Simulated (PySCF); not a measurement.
Job for PySCF: U-HF/6-31G* on NH3 (SMILES N), a point of a bond scan (R = 1.216 Å).

```python
from pyscf import gto, scf, dft, mp
from pyscf.data.elements import chemcore

mol = gto.M(
    atom='''
    N     0.00036149   -0.00090697    0.11164536
    H    -0.70275615   -0.88467318   -0.33987308
    H    -0.34890627    0.87822083   -0.25226163
    H     0.93194570   -0.13449320   -0.26463585
    ''',
    basis='6-31g*',
    cart=True,
    charge=0, spin=0, verbose=3, max_memory=1800)
mf = scf.UHF(mol)
mf.conv_tol = 1e-8
mf.max_cycle = 100
mf.init_guess_breaksym = True
mf.kernel()
if not mf.converged:
    mf = mf.newton().run(mf.mo_coeff, mf.mo_occ)
for _ in range(4):
    mo, _, stable, _ = mf.stability(return_status=True)
    if stable:
        break
    mf.kernel(mf.make_rdm1(mo, mf.mo_occ))
```

Program output:

```
converged SCF energy = -56.1567515590724  <S^2> = 4.0269059e-09  2S+1 = 1
<class 'pyscf.scf.uhf.UHF'> wavefunction is stable in the internal stability analysis
```

The run converged.

Cost: about 0.15 core-seconds (a rough figure).
